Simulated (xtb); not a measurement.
C2H6O, charge -1, doublet, at the geometry of the source list (a state made from the parent by changing its charge; the spin is typed, not shown lowest); GFN2-xTB with ALPB(ether) (xtb).

The xtb input:
```
$ xtb mol.xyz --gfn 2 --chrg -1 --uhf 1 --alpb ether --json

# file mol.xyz
9

C      1.16640000     0.05490000    -0.08030000
O     -0.03540000     0.25290000    -0.77830000
C     -1.17010000    -0.02840000    -0.00110000
H      1.26910000    -0.98730000     0.24800000
H      1.22750000     0.70680000     0.80050000
H      1.97150000     0.29950000    -0.76960000
H     -1.17600000    -1.07450000     0.33100000
H     -2.03540000     0.15660000    -0.63370000
H     -1.21760000     0.61960000     0.88340000
```

What the program printed (banner, timings and long lists left out):

```
   ID    Z sym.   atoms
    1    6 C      1, 3
    2    8 O      2
    3    1 H      4-9

           -------------------------------------------------
          |                Calculation Setup                |
           -------------------------------------------------

           -------------------------------------------------
          |                 G F N 2 - x T B                 |
           -------------------------------------------------

      * Solvation model:               ALPB
        Solvent                        ether
        Parameter file                 internal GFN2-xTB/ALPB
        Dielectric constant                4.3300E+00
        Reference state                gsolv [1 M gas/solution]
        Free energy shift                  4.9534E-03 Eh       3.1083E+00 kcal/mol
        Temperature                        2.9815E+02 K
        Density                            7.1300E-01 kg/L
        Solvent mass                       7.4120E+01 g/mol
        Interaction kernel             P16
        Born radius scaling (c1)           1.5847E+00
        Born radii integrator          GBOBC
        Born offset                        0.0000E+00 a0       0.0000E+00 AA
        H-bond correction              true
        Ion screening                  false
        Surface tension                    1.0000E-05 Eh       1.5569E+01 dyn/cm
        Grid points                               230 per atom

          ...................................................
          :                      SETUP                      :
          :.................................................:
          :  # basis functions                  18          :
          :  # atomic orbitals                  18          :
          :  # shells                           12          :
          :  # electrons                        21          :
          :  max. iterations                   250          :
          :  Hamiltonian                  GFN2-xTB          :
          :  restarted?                      false          :
          :  GBSA solvation                   true          :
          :  PC potential                    false          :
          :  electronic temp.          300.0000000     K    :
          :  accuracy                    1.0000000          :
          :  -> integral cutoff          0.2500000E+02      :
          :  -> integral neglect         0.1000000E-07      :
          :  -> SCF convergence          0.1000000E-05 Eh   :
          :  -> wf. convergence          0.1000000E-03 e    :
          :  Broyden damping             0.4000000          :
          :  net charge                         -1          :
          :  unpaired electrons                  1          :
          ...................................................

 iter      E             dE          RMSdq      gap      omega  full diag
   1    -11.3367320 -0.113367E+02  0.534E+00    1.31       0.0  T
   2    -11.3967842 -0.600522E-01  0.238E+00    1.05       1.0  T
   3    -11.3974020 -0.617738E-03  0.989E-01    0.92       1.0  T
   4    -11.3974831 -0.811038E-04  0.883E-02    0.87       1.0  T
   5    -11.3974869 -0.378802E-05  0.330E-02    0.88       1.0  T
   6    -11.3974884 -0.156405E-05  0.105E-02    0.88       3.2  T
   7    -11.3974889 -0.437634E-06  0.200E-03    0.88      16.6  T
   8    -11.3974889 -0.435157E-08  0.933E-04    0.88      35.7  T
   9    -11.3974889 -0.155940E-08  0.144E-04    0.88     232.1  T

   *** convergence criteria satisfied after 9 iterations ***

         :::::::::::::::::::::::::::::::::::::::::::::::::::::
         ::                     SUMMARY                     ::
         :::::::::::::::::::::::::::::::::::::::::::::::::::::
         :: total energy             -11.284017348516 Eh    ::
         :: total w/o Gsasa/hb       -11.279866519271 Eh    ::
         :: gradient norm              0.497744677508 Eh/a0 ::
         :: HOMO-LUMO gap              0.877420098674 eV    ::
         ::.................................................::
         :: SCC energy               -11.397488459971 Eh    ::
         :: -> isotropic ES            0.163837423644 Eh    ::
         :: -> anisotropic ES          0.004521691529 Eh    ::
         :: -> anisotropic XC          0.002042210216 Eh    ::
         :: -> dispersion             -0.004259767962 Eh    ::
         :: -> Gsolv                  -0.083703122343 Eh    ::
         ::    -> Gelec               -0.079552293099 Eh    ::
         ::    -> Gsasa               -0.007797159811 Eh    ::
         ::    -> Ghb                 -0.001307107011 Eh    ::
         ::    -> Gshift               0.004953437577 Eh    ::
         :: repulsion energy           0.113471111455 Eh    ::
         :: add. restraining           0.000000000000 Eh    ::
         :: total charge              -1.000000000000 e     ::
         :::::::::::::::::::::::::::::::::::::::::::::::::::::

           -------------------------------------------------
          |                Property Printout                |
           -------------------------------------------------

    * Orbital Energies and Occupations

         #    Occupation            Energy/Eh            Energy/eV
      -------------------------------------------------------------
         1        2.0000           -0.5773972             -15.7118
         2        2.0000           -0.5256219             -14.3029
         3        2.0000           -0.5039075             -13.7120
         4        2.0000           -0.4406764             -11.9914
         5        2.0000           -0.4402060             -11.9786
         6        2.0000           -0.4371145             -11.8945
         7        2.0000           -0.3961039             -10.7785
         8        2.0000           -0.3813603             -10.3773
         9        2.0000           -0.3507652              -9.5448
        10        2.0000           -0.2900887              -7.8937
        11        1.0000            0.1653945               4.5006 (HOMO)
        12                          0.1976391               5.3780 (LUMO)
        13                          0.2197797               5.9805
        14                          0.2443713               6.6497
        15                          0.2739869               7.4556
        16                          0.2742438               7.4626
        17                          0.2782930               7.5727
        18                          0.3597754               9.7900
      -------------------------------------------------------------
                  HL-Gap            0.0322446 Eh            0.8774 eV
             Fermi-level            0.0595849 Eh            1.6214 eV

     #   Z          covCN         q      C6AA      α(0)
     1   6 C        3.658     0.061    19.840     6.393
     2   8 O        1.701    -0.591    24.937     6.742
     3   6 C        3.658     0.061    19.840     6.393
     4   1 H        0.924    -0.095     5.376     3.626
     5   1 H        0.924    -0.095     5.376     3.626
     6   1 H        0.925    -0.076     4.781     3.419
     7   1 H        0.924    -0.095     5.376     3.626
     8   1 H        0.925    -0.076     4.782     3.420
     9   1 H        0.924    -0.095     5.374     3.625

 Mol. C6AA /au·bohr⁶  :        754.815802
 Mol. C8AA /au·bohr⁸  :      13802.839672
 Mol. α(0) /au        :         40.870498

Wiberg/Mayer (AO) data.
largest (>0.10) Wiberg bond orders for each atom

 ---------------------------------------------------------------------------
     #   Z sym  total        # sym  WBO       # sym  WBO       # sym  WBO
 ---------------------------------------------------------------------------
     1   6 C    3.883 --     6 H    0.977     5 H    0.956     4 H    0.956
                             2 O    0.811     3 C    0.169
     2   8 O    1.747 --     3 C    0.811     1 C    0.811
     3   6 C    3.883 --     8 H    0.977     9 H    0.956     7 H    0.956
                             2 O    0.811     1 C    0.169
     4   1 H    0.991 --     1 C    0.956
     5   1 H    0.991 --     1 C    0.956
     6   1 H    0.994 --     1 C    0.977
     7   1 H    0.991 --     3 C    0.956
     8   1 H    0.994 --     3 C    0.977
     9   1 H    0.991 --     3 C    0.956
 ---------------------------------------------------------------------------

Topologies differ in total number of bonds
Writing topology from bond orders to xtbtopo.mol

molecular dipole:
                 x           y           z       tot (Debye)
 q only:        0.030      -0.213       0.657
   full:        0.042      -0.297       0.915       2.449
molecular quadrupole (traceless):
                xx          xy          yy          xz          yz          zz
 q only:       -1.970      -0.113       1.661       0.059       0.496       0.309
  q+dip:       -3.421      -0.194       2.717       0.113       0.740       0.704
   full:       -2.124      -0.125       2.051       0.048       0.725       0.073

           -------------------------------------------------
          | TOTAL ENERGY              -11.284017348516 Eh   |
          | GRADIENT NORM               0.497744677508 Eh/α |
          | HOMO-LUMO GAP               0.877420098674 eV   |
           -------------------------------------------------

normal termination of xtb
```
